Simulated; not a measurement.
# CF2O+ (doublet): energies up the ladder

The task, for CF2O+ (doublet): energies up the ladder. Charge +1. Spin multiplicity 2.

Method: the levels named in each step.

**1. The structure to begin with**

Bond lengths: O1–C2 1.159 Å, C2–F3 1.317 Å, C2–F4 1.317 Å. Angles: O1–C2–F3 126.8°, O1–C2–F4 126.7°, F3–C2–F4 106.5°.

Coordinates:

```xyz
4

O    -0.1542    1.3083   -0.1917
C    -0.0198    0.1695   -0.0247
F     1.0123   -0.5634   -0.3867
F    -0.8700   -0.6455    0.5637
```

**2. A rough first relaxation, PBE-D4/def2-SVP**

input.yaml reads:

```yaml
crystal:
  periodic: [false, false, false]
  atoms:
    - { symbol: O, position_ang: [-0.15424, 1.30827, -0.19167] }
    - { symbol: C, position_ang: [-0.01975, 0.16952, -0.02466] }
    - { symbol: F, position_ang: [1.01233, -0.56337, -0.3867] }
    - { symbol: F, position_ang: [-0.86995, -0.64555, 0.56371] }
magnetization:
  spin_polarized: true
  initial_magnetization: 1
total_charge: 1
basis:
  gaussian: { orbitals: def2-SVP }
hamiltonian:
  xc: pbe
  dispersion: d4
relax:
  f_tol: 0.03
  max_steps: 200
```

The run is started by

```console
dft run input.yaml --threads 2 --pin off --max-ram 5120MiB --backend cpu --events-out ev --progress --plain --runs-dir out
```

The program printed, cut to the lines that bear on the results:

```text
Warning: RAYON_NUM_THREADS=2 ignored (pool sized by the plan → 2); use --threads N
[...]
Functional definition: PBE
[...]
597 factors; their error is unknown
[...]
mean field -8489.87941333 eV, -311.9973137928 hartree, gradient 1.1e-5 eV, S^2 0.753149; 5 other end points of the search recorded, 0 dependent functions left out
[...]
reference -8489.87942440 eV, -311.9973141997 hartree; 16, 15 occupied and 40, 41 virtual orbitals, 597 factors
relax step   1: F+E_penalty+E_count = -8489.91281153 eV  Δ(F+E_penalty+E_count) = +0.000e0 eV  max|allowed force component| = 9.667e0 eV/Å  Δτ_max = 0.0000 Å  (97 SCF iters, accepted)
[...]
relax step   4: F+E_penalty+E_count = -8490.51671216 eV  Δ(F+E_penalty+E_count) = -5.389e-2 eV  max|allowed force component| = 1.055e-1 eV/Å  Δτ_max = 0.0291 Å  (30 SCF iters, accepted)
[...]
relax step   5: F+E_penalty+E_count = -8490.51714535 eV  Δ(F+E_penalty+E_count) = -4.332e-4 eV  max|allowed force component| = 7.023e-3 eV/Å  Δτ_max = 0.0036 Å  (32 SCF iters, accepted)
597 factors; their error is unknown
[...]
mean field -8490.48376438 eV, -312.0195232844 hartree, gradient 6.1e-6 eV, S^2 0.753372; 4 other end points of the search recorded, 0 dependent functions left out
[...]
reference -8490.48377561 eV, -312.0195236972 hartree; 16, 15 occupied and 40, 41 virtual orbitals, 597 factors
Total energy: -8490.51715659 eV, -312.0207504253 hartree
Atom 0 at    -0.154173     1.306041    -0.192055 Å, force    -0.000669     0.007023    -0.001152 eV/Å
Atom 1 at    -0.007468     0.063623    -0.009311 Å, force    -0.000749     0.004551    -0.000446 eV/Å
Atom 2 at     1.039756    -0.507736    -0.411171 Å, force    -0.000616    -0.005759     0.001450 eV/Å
Atom 3 at    -0.909725    -0.593059     0.573217 Å, force     0.002034    -0.005815     0.000147 eV/Å
Dipole moment:    -0.008104     0.068750    -0.010124 e Å
```

Wall time 9.8 s (2 threads of Arm Neoverse N1, shared host); peak memory 0.12 GiB.

Step by step:

| step | E - E(step 1) (eV) | largest force component (eV/Å) |
| --- | --- | --- |
| 1 | 0.0000 | 9.6669 |
| 2 | -0.3738 | 5.3082 |
| 3 | -0.5500 | 1.5330 |
| 4 | -0.6039 | 0.1055 |
| 5 | -0.6043 | 0.0070 |

Step 1 is the start.

Before: Bond lengths: O1–C2 1.159 Å, C2–F3 1.317 Å, C2–F4 1.317 Å. Angles: O1–C2–F3 126.8°, O1–C2–F4 126.7°, F3–C2–F4 106.5°.

After: Bond lengths: O1–C2 1.264 Å, C2–F3 1.259 Å, C2–F4 1.259 Å. Angles: O1–C2–F3 119.8°, O1–C2–F4 119.8°, F3–C2–F4 120.5°.

**3. Relaxation, PBE0-D4/def2-TZVPP**

input.yaml reads:

```yaml
crystal:
  periodic: [false, false, false]
  atoms:
    - { symbol: O, position_ang: [-0.15417294, 1.30604143, -0.19205488] }
    - { symbol: C, position_ang: [-0.00746795, 0.06362339, -0.00931114] }
    - { symbol: F, position_ang: [1.03975587, -0.50773624, -0.41117056] }
    - { symbol: F, position_ang: [-0.90972498, -0.59305857, 0.57321658] }
magnetization:
  spin_polarized: true
  initial_magnetization: 1
total_charge: 1
basis:
  gaussian: { orbitals: def2-TZVPP }
hamiltonian:
  xc: pbe0
  dispersion: d4
relax:
  f_tol: 0.002
  max_steps: 150
```

The run is started by

```console
dft run input.yaml --threads 2 --pin off --max-ram 5120MiB --backend cpu --events-out ev --progress --plain --runs-dir out
```

The program printed, cut to the lines that bear on the results:

```text
Warning: RAYON_NUM_THREADS=2 ignored (pool sized by the plan → 2); use --threads N
[...]
Functional definition: PBE0
[...]
643 factors; their error is unknown
[...]
mean field -8500.32773527 eV, -312.3812825422 hartree, gradient 4.0e-5 eV, S^2 0.754986; 2 other end points of the search recorded, 0 dependent functions left out
[...]
reference -8500.32774739 eV, -312.3812829876 hartree; 16, 15 occupied and 108, 109 virtual orbitals, 643 factors
relax step   1: F+E_penalty+E_count = -8500.35482966 eV  Δ(F+E_penalty+E_count) = +0.000e0 eV  max|allowed force component| = 1.079e0 eV/Å  Δτ_max = 0.0000 Å  (48 SCF iters, accepted)
[...]
relax step   5: F+E_penalty+E_count = -8500.38117780 eV  Δ(F+E_penalty+E_count) = -1.430e-5 eV  max|allowed force component| = 1.477e-2 eV/Å  Δτ_max = 0.0006 Å  (41 SCF iters, accepted)
[...]
relax step   6: F+E_penalty+E_count = -8500.38118020 eV  Δ(F+E_penalty+E_count) = -2.400e-6 eV  max|allowed force component| = 1.434e-3 eV/Å  Δτ_max = 0.0002 Å  (41 SCF iters, accepted)
643 factors; their error is unknown
[...]
mean field -8500.35405418 eV, -312.3822497442 hartree, gradient 1.5e-5 eV, S^2 0.754785; 3 other end points of the search recorded, 0 dependent functions left out
[...]
reference -8500.35406625 eV, -312.3822501879 hartree; 16, 15 occupied and 108, 109 virtual orbitals, 643 factors
Total energy: -8500.38119228 eV, -312.3832470509 hartree
Atom 0 at    -0.153328     1.299016    -0.191031 Å, force    -0.000154     0.001434    -0.000188 eV/Å
Atom 1 at    -0.006858     0.058383    -0.008528 Å, force     0.000094    -0.001221     0.000111 eV/Å
Atom 2 at     1.024665    -0.502220    -0.404824 Å, force     0.000026    -0.000108     0.000041 eV/Å
Atom 3 at    -0.896089    -0.586309     0.565063 Å, force     0.000035    -0.000105     0.000036 eV/Å
Dipole moment:    -0.012327     0.104431    -0.015360 e Å
```

It took 27 s on 2 threads of Arm Neoverse N1, shared host; peak memory 0.21 GiB.

Relaxation path:

```
step  E - E(step 1) (eV)  largest force component (eV/Å)
   1              0.0000                          1.0793
   2             -0.0233                          0.4253
   3             -0.0263                          0.0662
   4             -0.0263                          0.0165
   5             -0.0263                          0.0148
   6             -0.0264                          0.0014
```

Step 1 is the start.

Before: Bond lengths: O1–C2 1.264 Å, C2–F3 1.259 Å, C2–F4 1.259 Å. Angles: O1–C2–F3 119.8°, O1–C2–F4 119.8°, F3–C2–F4 120.5°.

After: Bond lengths: O1–C2 1.263 Å, C2–F3 1.239 Å, C2–F4 1.239 Å. Angles: O1–C2–F3 119.7°, O1–C2–F4 119.7°, F3–C2–F4 120.7°.

**4. Frequencies, PBE0-D4/def2-TZVPP**

input.yaml reads:

```yaml
crystal:
  periodic: [false, false, false]
  atoms:
    - { symbol: O, position_ang: [-0.15332788, 1.29901591, -0.19103138] }
    - { symbol: C, position_ang: [-0.00685796, 0.05838293, -0.00852789] }
    - { symbol: F, position_ang: [1.02466481, -0.50221991, -0.40482367] }
    - { symbol: F, position_ang: [-0.89608897, -0.58630891, 0.56506294] }
magnetization:
  spin_polarized: true
  initial_magnetization: 1
total_charge: 1
basis:
  gaussian: { orbitals: def2-TZVPP }
hamiltonian:
  xc: pbe0
  dispersion: d4
phonons: {}
```

The run is started by

```console
dft run input.yaml --threads 2 --pin off --max-ram 5120MiB --backend cpu --events-out ev --progress --plain --runs-dir out
```

The program printed, cut to the lines that bear on the results:

```text
Warning: RAYON_NUM_THREADS=2 ignored (pool sized by the plan → 2); use --threads N
[...]
Functional definition: PBE0
[...]
643 factors; their error is unknown
[...]
mean field -8500.35405418 eV, -312.3822497442 hartree, gradient 4.9e-5 eV, S^2 0.754785; 1 other end points of the search recorded, 0 dependent functions left out
[...]
reference -8500.35406625 eV, -312.3822501879 hartree; 16, 15 occupied and 108, 109 virtual orbitals, 643 factors
[...]
643 factors; their error is unknown
[...]
mean field -8500.35404047 eV, -312.3822492404 hartree, gradient 2.3e-6 eV, S^2 0.754783; 0 other end points of the search recorded, 0 dependent functions left out
[...]
reference -8500.35405254 eV, -312.3822496841 hartree; 16, 15 occupied and 108, 109 virtual orbitals, 643 factors
[...]
643 factors; their error is unknown
[...]
reference -8500.35403687 eV, -312.3822491080 hartree; 16, 15 occupied and 108, 109 virtual orbitals, 643 factors
[...]
643 factors; their error is unknown
mean field -8500.35402554 eV, -312.3822486918 hartree, gradient 1.9e-6 eV, S^2 0.754789; 0 other end points of the search recorded, 0 dependent functions left out
[...]
reference -8500.35403762 eV, -312.3822491356 hartree; 16, 15 occupied and 108, 109 virtual orbitals, 643 factors
Total energy: -8500.38119228 eV, -312.3832470509 hartree
Atom 0 at    -0.153328     1.299016    -0.191031 Å, force    -0.000157     0.001433    -0.000186 eV/Å
Atom 1 at    -0.006858     0.058383    -0.008528 Å, force     0.000107    -0.001222     0.000105 eV/Å
Atom 2 at     1.024665    -0.502220    -0.404824 Å, force     0.000019    -0.000106     0.000044 eV/Å
Atom 3 at    -0.896089    -0.586309     0.565063 Å, force     0.000031    -0.000105     0.000038 eV/Å
Dipole moment:    -0.012328     0.104431    -0.015360 e Å
Vibrations: 470.21 565.39 768.83 1057.91 1620.63 1648.17 cm⁻¹, zero-point energy 0.380082 eV
```

Wall time 37 s (2 threads of Arm Neoverse N1, shared host); peak memory 0.21 GiB.

Harmonic frequencies (cm⁻¹; negative: imaginary): 470, 565, 769, 1058, 1621, 1648.

**5. Single point, PBE-D4/def2-TZVPP**

Edit input.yaml of step 4 so:

```diff
@@ -14,4 +14,3 @@
 hamiltonian:
-  xc: pbe0
+  xc: pbe
   dispersion: d4
-phonons: {}
```

The run is started by

```console
dft run input.yaml --threads 2 --pin off --max-ram 5120MiB --backend cpu --events-out ev --progress --plain --runs-dir out
```

The program printed:

```text
Warning: RAYON_NUM_THREADS=2 ignored (pool sized by the plan → 2); use --threads N
Engine: dft, aarch64-unknown-linux-gnu
Functional definition: PBE
  parameter kappa = 0.804
  parameter beta = 0.06672455060314922
  exchange = pbe_x(kappa = kappa, mu = beta*pi^2/3)
  correlation = pbe_c(beta = beta)
643 factors; their error is unknown
mean field evaluation 1: about -8495.0501 eV, gradient 4.8e1 eV
mean field evaluation 2: about -8485.3183 eV, gradient 7.6e1 eV
mean field evaluation 4: about -8500.3662 eV, gradient 8.3e0 eV
mean field evaluation 8: about -8500.6050 eV, gradient 2.0e-1 eV
mean field evaluation 16: about -8500.6051 eV, gradient 1.1e-5 eV
mean field evaluation 32: about -8499.8470 eV, gradient 8.6e0 eV
mean field -8500.60507037 eV, -312.3914744192 hartree, gradient 1.1e-5 eV, S^2 0.753383; 4 other end points of the search recorded, 0 dependent functions left out
reference -8500.60508691 eV, -312.3914750267 hartree; 16, 15 occupied and 108, 109 virtual orbitals, 643 factors
Total energy: -8500.63851985 eV, -312.3927036648 hartree
```

Run time: 5.1 s. Hardware: 2 threads of Arm Neoverse N1, shared host; peak memory 0.18 GiB.

**6. Single point, r2SCAN-D4/def2-TZVPP**

Edit input.yaml of step 5 so:

```diff
@@ -14,3 +14,3 @@
 hamiltonian:
-  xc: pbe
+  xc: r2scan
   dispersion: d4
```

The run is started by

```console
dft run input.yaml --threads 2 --pin off --max-ram 5120MiB --backend cpu --events-out ev --progress --plain --runs-dir out
```

The program printed:

```text
Warning: RAYON_NUM_THREADS=2 ignored (pool sized by the plan → 2); use --threads N
Engine: dft, aarch64-unknown-linux-gnu
Functional definition: r2SCAN
  parameter k0 = 0.174
  parameter k1 = 0.065
  parameter a1 = 4.9479
  exchange = r2scan_x(k0 = k0, k1 = k1, a1 = a1)
  correlation = r2scan_c
643 factors; their error is unknown
mean field evaluation 1: about -8500.4297 eV, gradient 4.5e1 eV
mean field evaluation 2: about -8494.7536 eV, gradient 6.4e1 eV
mean field evaluation 4: about -8505.1200 eV, gradient 5.0e0 eV
mean field evaluation 8: about -8505.2159 eV, gradient 2.0e-1 eV
mean field evaluation 16: about -8505.2064 eV, gradient 1.1e-3 eV
mean field -8505.20637595 eV, -312.5605692802 hartree, gradient 3.7e-5 eV, S^2 0.755708; 1 other end points of the search recorded, 0 dependent functions left out
reference -8505.20638042 eV, -312.5605694443 hartree; 16, 15 occupied and 108, 109 virtual orbitals, 643 factors
Total energy: -8505.21409080 eV, -312.5608527958 hartree
```

It took 6.6 s on 2 threads of Arm Neoverse N1, shared host; peak memory 0.21 GiB.

[end of part 1 of 2]
